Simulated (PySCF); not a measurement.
Gas-phase reaction: 6 C4H6 (butadiene) ⇌ 2 C6H6 + 3 C4H8 (1-butene)

Method: PySCF energies plus ideal-gas RRHO corrections (1 bar). 'Table' is the NASA 1993 thermochemical table (part measured, part estimated). † marks an energy on the PBE0/def2-TZVP geometry and frequencies. All species are closed-shell singlets.

LDA/def2-TZVP† gives ΔH°(298 K) = -631.2 kJ.

What does ωB97X-V/def2-TZVP† give, and where does the table lie?

ωB97X-V/def2-TZVP†: -563.8 kJ. Table: -495.9 kJ.
